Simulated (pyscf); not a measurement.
A first-order saddle from PySCF, ωB97X-D3(BJ)/def2-SVP:

```xyz
10

Si     1.1215    -0.2345    -0.5294
N     -0.6377     0.2500    -0.7212
Si    -1.3187     1.5287     0.2017
H      1.4419    -1.5900    -1.0625
H      1.1603    -0.3937     0.9774
H      2.1280     0.8405    -0.7824
H     -1.2272    -0.3995    -1.2355
H      0.3960     0.2494    -2.0735
H     -0.1978     2.3338     0.7640
H     -2.2734     2.3925    -0.5578
```

Surface: singlet, charge 0. Lowest wavenumbers (cm⁻¹): 881i, 161, 217, 301, 491.

**Question.** Which two sides does it connect, and which bonds change?

**Answer.** silane (SiH₄) + HN=SiH₂ ⇌ silylamine (H₂N–SiH₃) + silylene (SiH₂) [singlet], a concerted two-bond exchange read from left to right: H–Si, N–Si broken and N–Si, H–N formed. At CCSD(T)/def2-TZVPP + ΔMP2(QZVPP) it lies +1.37 eV from the left side and +1.17 eV from the right (each side as separated species at their lowest minima found). On the product side the descent ends in an adduct with a N–Si contact (not fully relaxed), 1.37 eV under the separated species and 2.85 eV under the saddle at ωB97X-D3(BJ)/def2-TZVP. What is counted as broken (N–Si) persists as a longer contact in the product adduct; parting that adduct is a step of its own. At ωB97X-D3(BJ)/def2-TZVP the barrier from the zero used here is 1.68 eV. The same reactants have a lower exit, to H₂N–SiH₂–SiH₃ (barrier +1.44 eV at ωB97M-D3(BJ)/def2-TZVP, against +1.68 eV here). HN=SiH₂ lies 0.79 eV over its isomer H₂N–SiH: [singlet] (electronic energy, ωB97M-D3(BJ)/def2-TZVP). One saddle was located; it need not be the lowest between these sides. One closed-shell reference is unstable to symmetry breaking; treat the single-reference values with care. The CCSD(T) − MP2 part came from the unnamed code, without density fitting, on the same reference.
